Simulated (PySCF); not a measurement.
# C4H5O− (SMILES C=C(C)[C-]=O) at 6 levels

We compute a comparison of 6 runs (B3LYP/6-31G*, B3LYP/def2-TZVP, PBE/def2-TZVPD, wB97X-V/def2-TZVPD, MP2/aug-cc-pVDZ, MP2/aug-cc-pVTZ) of C4H5O−. The job is set up through a Python script.

Program for the calculation: PySCF 2.14.0.

### 1 The structure to begin with

The species is C4H5O− (10 atoms), meant as a singlet with charge -1. SMILES: `C=C(C)[C-]=O`. Geometry: a rough force-field guess. This is one conformer, not always the lowest.

Bond lengths: C1–C2 1.348 Å, C2–C3 1.501 Å, C2–C4 1.504 Å, C4–O5 1.232 Å, C1–H6 1.086 Å, C1–H7 1.089 Å, C3–H8 1.095 Å, C3–H9 1.099 Å, C3–H10 1.093 Å. Some angles: C1–C2–C3 121.9°, C1–C2–C4 121.8°, C3–C2–C4 115.4°, C2–C4–O5 121.2°, C2–C1–H6 120.5°, C2–C1–H7 122.5°, C2–C3–H8 112.6°, C2–C3–H9 110.1°, C2–C3–H10 110.3°, H6–C1–H7 116.8°.

### 2 The energy at B3LYP/6-31G(d) (spherical functions) (run 1)

Contents of input.py:

```python
from pyscf import gto, dft

mol = gto.M(
    atom='''
C       -0.847605      -1.103728      -0.121126
C        0.143272      -0.209053       0.062121
C       -0.096377       1.270022      -0.026577
C        1.489196      -0.614006       0.597552
O        2.245411      -1.334613      -0.056498
H       -0.641274      -2.169088      -0.082142
H       -1.891649      -0.809172      -0.219303
H       -1.161540       1.523767      -0.025879
H        0.341973       1.667971      -0.952279
H        0.393056       1.783369       0.805580
''',
    charge=-1,
    max_memory=7440,
    basis='6-31g*',
    verbose=4,
)

mf = dft.RKS(mol, xc='b3lyp')
mf.grids.level = 4
mf.conv_tol = 1e-09
mf.kernel()

e_final = mf.e_tot
print('E = %.10f Eh' % e_final)
```

Started as:

```sh
OMP_NUM_THREADS=4 python input.py
```

Log:

```text
PySCF version 2.14.0

[... 82 lines left out ...]
converged SCF energy = -230.555592463059
E = -230.5555924631 Eh
```

It took 7.5 s on 4 threads of Intel Xeon Platinum 8259CL at 2.50GHz (Skylake/Cascade Lake), shared host; peak memory 0.4 GiB.

### 3 A single-point energy at B3LYP/def2-TZVP (run 2)

Contents of calc.py:

```python
from pyscf import gto, dft

mol = gto.M(
    atom='''
C     -0.847605    -1.103728    -0.121126
C      0.143272    -0.209053     0.062121
C     -0.096377     1.270022    -0.026577
C      1.489196    -0.614006     0.597552
O      2.245411    -1.334613    -0.056498
H     -0.641274    -2.169088    -0.082142
H     -1.891649    -0.809172    -0.219303
H     -1.161540     1.523767    -0.025879
H      0.341973     1.667971    -0.952279
H      0.393056     1.783369     0.805580
''',
    charge=-1,
    max_memory=7440,
    verbose=4,
    basis='def2-tzvp',
)

calc0 = dft.RKS(mol)
calc0.xc = 'b3lyp'
calc0.conv_tol = 1e-09
calc0.grids.level = 4
calc0.kernel()

e_tot = calc0.e_tot
print('E = %.10f Eh' % e_tot)
```

Started as:

```sh
OMP_NUM_THREADS=4 python calc.py
```

Log:

```text
PySCF version 2.14.0

[... 84 lines left out ...]
converged SCF energy = -230.684102913321
E = -230.6841029133 Eh
```

Run time: 18 s. Hardware: 4 threads of Intel Xeon Platinum 8259CL at 2.50GHz (Skylake/Cascade Lake), shared host; peak memory 1.8 GiB.

Runs 3 to 5 aren't shown in full; the table further down has their settings and results.

### 4 A single-point energy at MP2/aug-cc-pVTZ (run 6)

Contents of calc.py:

```python
from pyscf import gto, mp

molecule = gto.M(
    atom='''
C       -0.847605      -1.103728      -0.121126
C        0.143272      -0.209053       0.062121
C       -0.096377       1.270022      -0.026577
C        1.489196      -0.614006       0.597552
O        2.245411      -1.334613      -0.056498
H       -0.641274      -2.169088      -0.082142
H       -1.891649      -0.809172      -0.219303
H       -1.161540       1.523767      -0.025879
H        0.341973       1.667971      -0.952279
H        0.393056       1.783369       0.805580
''',
    charge=-1,
    verbose=4,
    basis='aug-cc-pvtz',
    max_memory=7440,
)

mf = molecule.RHF()
mf.conv_tol = 1e-09
mf.kernel()

pt = mp.MP2(mf).run()
energy = pt.e_tot
print('Final energy', energy)
```

Started as:

```sh
OMP_NUM_THREADS=4 python calc.py
```

Log:

```text
PySCF version 2.14.0

[... 72 lines left out ...]
converged SCF energy = -229.234376758074
[... 1 line left out ...]
******** <class 'pyscf.mp.mp2.RMP2'> ********
nocc = 19, nmo = 345
E(RMP2) = -230.233362136917  E_corr = -0.998985378842826
E(SCS-RMP2) = -230.229556087986  E_corr = -0.99517932991223
E_corr(same-spin) = -0.234926682345186
E_corr(oppo-spin) = -0.76405869649764
Final energy -230.23336213691672
```

Wall time 5.7 min (4 threads of Intel Xeon Platinum 8259CL at 2.50GHz (Skylake/Cascade Lake), shared host); peak memory 6 GiB.

### 5 All runs side by side

| run | level | integration grid | energy (Eh) | HOMO energy (eV) | LUMO energy (eV) | HOMO–LUMO gap (eV) | wall time |
| --- | --- | --- | --- | --- | --- | --- | --- |
| 1 | B3LYP/6-31G* (spherical functions) | 4 | -230.555592 | 2.68 | 5.85 | 3.17 | 7.5 s |
| 2 | B3LYP/def2-TZVP | 4 | -230.684103 | 1.62 | 4.65 | 3.04 | 18 s |
| 3 | PBE/def2-TZVPD | 4 | -230.400439 | 2.09 | 3.23 | 1.13 | 24 s |
| 4 | wB97X-V/def2-TZVPD | 4 | -230.605509 | -1.02 | 5.05 | 6.07 | 7.8 min |
| 5 | MP2/aug-cc-pVDZ | – | -229.959253 | -1.54 | 3.65 | 5.19 | 6.3 s |
| 6 | MP2/aug-cc-pVTZ | – | -230.233362 | -1.56 | 3.30 | 4.86 | 5.7 min |

### 6 Results

| quantity | value |
| --- | --- |
| run 6: total energy | -230.23336 Eh |
| run 6: HOMO energy (Hartree–Fock orbitals) | -1.56 eV |
| run 6: LUMO energy (Hartree–Fock orbitals) | 3.30 eV |
| run 6: HOMO–LUMO gap (to an unbound level, set by the basis) | 4.86 eV |
| run 6: correlation energy | -999.0 mEh |

Over runs 1, 2, 3, 4 the HOMO–LUMO gap runs from 1.13 eV (PBE/def2-TZVPD) to 6.07 eV (wB97X-V/def2-TZVPD). The empty levels of an anion lie above zero and hang on the basis. Totals of different functionals can't be ranked against each other. In runs 1, 2, 3 the HOMO lies above zero, so the outermost electron may be held by the basis alone. All runs together took 14 min, the longest 7.8 min.
